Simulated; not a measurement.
## Worked example: C3H7Cl + LiSH → C3H8S + LiCl

Species: C3H7Cl (2-chloropropane) `CC(C)Cl`, singlet; LiSH `[Li][SH]`, singlet; C3H8S `CC(C)S`, singlet; LiCl, singlet. The partners trade Cl for SH: C–Cl and Li–SH bonds give way to C–SH and Li–Cl.

Shapes, held fixed at every level: PBE0-D4/def2-TZVP. Flexible molecules stand in one conformer, not always the lowest. Programs: an electronic-structure code. The zero-point and thermal change to 298 K, harmonic and unscaled (PBE0-D4/def2-TZVP), is +3.2 kJ/mol.

At CCSD(T)/def2-TZVPP; 1 Eh = 2625.50 kJ/mol:

| species | energy (Eh) |
| --- | --- |
| C3H7Cl | -578.048936 |
| LiSH | -405.870901 |
| C3H8S | -516.649970 |
| LiCl | -467.302589 |

Q: Work out ΔH(298 K) of the reaction at this level.

A: 
1. Products less reactants: (-516.649970) + (-467.302589) − [(-578.048936) + (-405.870901)] = -0.032722 Eh = -85.9 kJ/mol.
2. With the thermal change: -85.9 + (+3.2) = -82.7 kJ/mol.

Other levels give -94.1 (MP2/def2-SVP) to -82.9 kJ/mol (r2SCAN-D4/def2-TZVPP). No measured value is set beside it here. Correlated rows may include outer-core shells of Li, which these sets cover unevenly.

Time and hardware: 28 timed runs behind this (inputs of 2 to 12 atoms) took 0.25 s to 6.8 min of wall time each (median 2.1 s), on 2 to 4 threads of AMD EPYC 7R13 or Arm Neoverse V1 (where recorded). Some hosts were shared, and the program was a development build.
